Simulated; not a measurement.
System: Cu, charge 1, singlet.

Quantity: second ionisation energy (Cu++ (doublet) against Cu+ (singlet)), in eV. UHF or UKS for unpaired electrons; spin-orbit terms are left out. The -DK rows use spin-free X2C, correlate 3s3p of the metal (1s2s2p frozen) and give its partners the cc-pVXZ-DK valence sets. CBS(X,Y): correlation extrapolated as X^-3, Hartree-Fock from the larger set. A bracket is a step between two methods taken in the basis named. The functionals are non-relativistic, so their misses hold any scalar relativity. Double hybrids freeze cores in their MP2 part. Open-shell metal atoms are single determinants of the lowest configuration found, not pure terms.

Measured: 20.29 eV (NIST values in pymatgen's periodic table), between the lowest fine-structure levels.

```
level                                                                       program  second ionisation energy (eV)  error against that value
--------------------------------------------------------------------------  -------  -----------------------------  ------------------------
HF/cc-pwCVTZ-DK                                                             unnamed                          17.14                     -3.15
r2SCANh/def2-TZVPD                                                          unnamed                          20.33                      0.04
B2GP-PLYP/def2-TZVPD                                                        unnamed                          20.40                      0.11
CCSD/cc-pwCVQZ-DK                                                           unnamed                          19.99                     -0.30
CCSDT(Q)/cc-pwCVTZ-DK                                                       unnamed                          20.02                     -0.27
CCSD(T)/CBS(cc-pwCVTZ-DK,cc-pwCVQZ-DK) + [CCSDT(Q) - CCSD(T)]/cc-pwCVTZ-DK  unnamed                          20.38                      0.09
```

The program is a first-principles code.
